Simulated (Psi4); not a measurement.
# C2F3N (trifluoromethylisocyanide) at TPSS/def2-SVP

What is the vertical ionisation energy of C2F3N (trifluoromethylisocyanide) at TPSS/def2-SVP? 

Program for the calculation: Psi4 1.11.

3 further runs of the same task are left out: 3 that didn't finish.

## (1) The structure to begin with

C2F3N has 6 atoms, charge 0, and is taken as a singlet. As SMILES, `[C-]#[N+]C(F)(F)F`. The coordinates come from a PBE0-D4/def2-TZVP relaxation.

Bond lengths: C1–N2 1.169 Å, N2–C3 1.402 Å, C3–F4 1.323 Å, C3–F5 1.323 Å, C3–F6 1.323 Å. Angles: C1–N2–C3 180.0°, N2–C3–F4 110.1°, N2–C3–F5 110.1°, N2–C3–F6 110.1°, F4–C3–F5 108.8°, F4–C3–F6 108.8°, F5–C3–F6 108.8°.

## (2) A single-point energy at TPSS/def2-SVP

job.json

```json
{
  "schema_name": "qcschema_input",
  "schema_version": 1,
  "molecule": {
    "schema_name": "qcschema_molecule",
    "schema_version": 2,
    "symbols": ["C", "N", "C", "F", "F", "F"],
    "geometry": [1.60224209, -3.28540225, 1.71218636, 0.72559814, -1.48685541, 0.77529794, -0.32616673, 0.66886856, -0.34854109, -2.43991989, 0.06999546, -1.5428102, 1.28083747, 1.65067577, -1.99364216, -0.84259108, 2.38271788, 1.39750916],
    "molecular_charge": 0,
    "molecular_multiplicity": 1,
    "fix_symmetry": "c1"
  },
  "driver": "energy",
  "model": {
    "method": "tpss",
    "basis": "def2-SVP"
  },
  "keywords": {
    "reference": "rks",
    "puream": true,
    "e_convergence": 1e-09,
    "d_convergence": 1e-08,
    "scf_type": "pk",
    "dft_radial_points": 99,
    "dft_spherical_points": 590,
    "scf_properties": ["MAYER_INDICES", "LOWDIN_CHARGES", "QUADRUPOLE"]
  }
}
```

The run is started by

```bash
$ psi4 --qcschema job.json -n 1 --memory 2200MB
```

stdout:

```text
[...]
  Running in c1 symmetry.
[...]
  Nuclear repulsion =  237.787180708941150
[...]
  Multiplicity = 1
[...]
  Nalpha       = 23
  Nbeta        = 23
[...]
    Number of basis functions: 84
[...]
   @RKS iter   1:  -429.99177800509608   -5.95252e-02   7.43471e-03 DIIS/ADIIS
[...]
   @RKS iter  11:  -430.14764279266365    6.25278e-13   9.56506e-09 DIIS
[...]
    Orbital Energies [Eh]
    ---------------------
    Doubly Occupied:
       1A    -24.485900     2A    -24.485827     3A    -24.485822
       4A    -14.188311     5A    -10.324677     6A    -10.082600
       7A     -1.271224     8A     -1.174650     9A     -1.174646
      10A     -0.930446    11A     -0.740228    12A     -0.626573
      13A     -0.584569    14A     -0.584567    15A     -0.448605
      16A     -0.448597    17A     -0.430625    18A     -0.420324
      19A     -0.420322    20A     -0.386099    21A     -0.365631
      22A     -0.365625    23A     -0.302205
[...]
  @RKS Final Energy:  -430.14764279266365
   => Energetics <=
    Nuclear Repulsion Energy =            237.7871807089411504
    One-Electron Energy =               -1064.8151877671102739
    Two-Electron Energy =                 445.9926995051199583
    DFT Exchange-Correlation Energy =     -49.1123352396144668
    Empirical Dispersion Energy =           0.0000000000000000
    VV10 Nonlocal Energy =                  0.0000000000000000
    Total Energy =                       -430.1476427926636461
[...]
 Multipole Moments:
 ------------------------------------------------------------------------------------
     Multipole            Electronic (a.u.)      Nuclear  (a.u.)        Total (a.u.)
 ------------------------------------------------------------------------------------
 L = 1.  Multiply by 2.5417464519 to convert [e a0] to [Debye]
 Dipole X            :         -1.0068312            0.7999949           -0.2068363
 Dipole Y            :          2.0642541           -1.6399547            0.4242994
 Dipole Z            :         -1.0758752            0.8548547           -0.2210205
 Magnitude           :                                                    0.5212114
 L = 2.  Multiply by 1.3450342976 to convert [e a0^2] to [Debye ang]
 Quadrupole XX       :       -117.5598071           93.8682494          -23.6915577
 Quadrupole XY       :         41.3701278          -39.8091149            1.5610129
[...]
```

The result, in JSON:

```text
{
 "driver": "energy",
 "model": {
  "method": "tpss",
  "basis": "def2-SVP"
 },
 "success": true,
 "return_result": -430.14764279266365,
 "properties": {
  "calcinfo_nbasis": 84,
  "calcinfo_nmo": 84,
  "calcinfo_nalpha": 23,
  "calcinfo_nbeta": 23,
  "calcinfo_natom": 6,
  "nuclear_repulsion_energy": 237.78718070894115,
  "return_energy": -430.14764279266365,
  "scf_one_electron_energy": -1064.8151877671103,
  "scf_two_electron_energy": 445.99269950511996,
  "scf_xc_energy": -49.11233523961447,
  "scf_dipole_moment": [-0.20683626048903547, 0.42429943583139673, -0.2210205222221373],
  "scf_total_energy": -430.14764279266365,
  "scf_iterations": 11
 }
}
```

Wall time 23 s (1 thread of AMD EPYC 9R45 (Zen 5), shared host); peak memory 1.2 GiB.

## (3) The doublet cation: energy and gradient at UTPSS/def2-SVP

c2f3n.xyz

```xyz
6
C2F3N
C      0.847870    -1.738560     0.906050
N      0.383970    -0.786810     0.410270
C     -0.172600     0.353950    -0.184440
F     -1.291150     0.037040    -0.816420
F      0.677790     0.873500    -1.054990
F     -0.445880     1.260880     0.739530
```

run.py

```python
import numpy as np
from ase.calculators.psi4 import Psi4
from ase.io import read

atoms = read('c2f3n.xyz')
calc = Psi4(atoms=atoms, method='tpss', basis='def2-SVP', memory='2200MB', num_threads=1, charge=1, multiplicity=2, label='calc', reference='uks')
calc.psi4.set_options({'puream': True, 'e_convergence': 1e-09, 'd_convergence': 1e-08, 'scf_type': 'pk', 'dft_radial_points': 99, 'dft_spherical_points': 590, 'maxiter': 100})
atoms.calc = calc

forces = atoms.get_forces()
print(f'energy: {atoms.get_potential_energy():.6f} eV')
print('forces / eV A^-1')
print(np.round(forces, 5))
```

The run is started by

```bash
$ python run.py
```

calc.dat, shortened:

```text
[...]
  Running in c1 symmetry.
[...]
  Nuclear repulsion =  237.787180612646182
[...]
  Multiplicity = 2
[...]
  Nalpha       = 23
  Nbeta        = 22
[...]
    Number of basis functions: 84
[...]
   @UKS iter   1:  -429.44753514097482    4.84718e-01   6.69152e-03 DIIS/ADIIS
[...]
   @UKS iter  15:  -429.69719422514072   -1.75078e-11   9.55123e-09 DIIS
[...]
   @S^2 Observed:                7.803693274E-01
[...]
  @UKS Final Energy:  -429.69719422514072
   => Energetics <=
    Nuclear Repulsion Energy =            237.7871806126461820
    One-Electron Energy =               -1053.3761566001157917
    Two-Electron Energy =                 434.6205539862224896
    DFT Exchange-Correlation Energy =     -48.7287722238935430
    Empirical Dispersion Energy =           0.0000000000000000
    VV10 Nonlocal Energy =                  0.0000000000000000
    Total Energy =                       -429.6971942251407199
[...]
 Multipole Moments:
 ------------------------------------------------------------------------------------
     Multipole            Electronic (a.u.)      Nuclear  (a.u.)        Total (a.u.)
 ------------------------------------------------------------------------------------
 L = 1.  Multiply by 2.5417464519 to convert [e a0] to [Debye]
 Dipole X            :          0.2936265            0.7999949            1.0936214
 Dipole Y            :         -0.6021742           -1.6399547           -2.2421289
 Dipole Z            :          0.3137916            0.8548547            1.1686463
 Magnitude           :                                                    2.7547929
[...]
  -Total Gradient:
     Atom            X                  Y                   Z
    ------   -----------------  -----------------  -----------------
       1        0.010327172425    -0.021200922799     0.011038106655
       2       -0.030829436544     0.063206545015    -0.032944010325
       3        0.037895834619    -0.077658623696     0.040499716861
       4       -0.001685652649     0.014900329535    -0.004268301504
       5       -0.010306925803     0.011225299158    -0.003252436329
       6       -0.005367919548     0.009531573533    -0.011107709949
[...]
```

Standard output:

```text
energy: -11692.656226 eV
forces / eV A^-1
[[-0.53104  1.0902  -0.5676 ]
 [ 1.58531 -3.25021  1.69405]
 [-1.94868  3.99337 -2.08258]
 [ 0.08668 -0.76621  0.21948]
 [ 0.53    -0.57723  0.16725]
 [ 0.27603 -0.49013  0.57118]]
```

It took 56 s on 1 thread of AMD EPYC 9R45 (Zen 5), shared host; peak memory 1.2 GiB.

## (4) Summary of results

Level: TPSS/def2-SVP.

```
                                          quantity          value
                       singlet C2F3N: total energy  -430.14764 Eh
                      singlet C2F3N: dipole moment         1.32 D
                        singlet C2F3N: HOMO energy       -8.22 eV
                        singlet C2F3N: LUMO energy       -1.60 eV
                      singlet C2F3N: HOMO–LUMO gap        6.63 eV
                      doublet cation: total energy  -429.69719 Eh
doublet cation: HOMO energy (highest over α and β)      -16.00 eV
 doublet cation: LUMO energy (lowest over α and β)      -15.86 eV
                              doublet cation: ⟨S²⟩          0.780
          doublet cation: largest force on an atom     4.907 eV/Å
vertical ionisation energy (to the doublet cation)      12.257 eV
```

Removing an electron at fixed nuclei costs 12.26 eV (1183 kJ/mol). −ε(HOMO) before ionisation, 8.22 eV, is 4.03 eV below this ionisation energy.
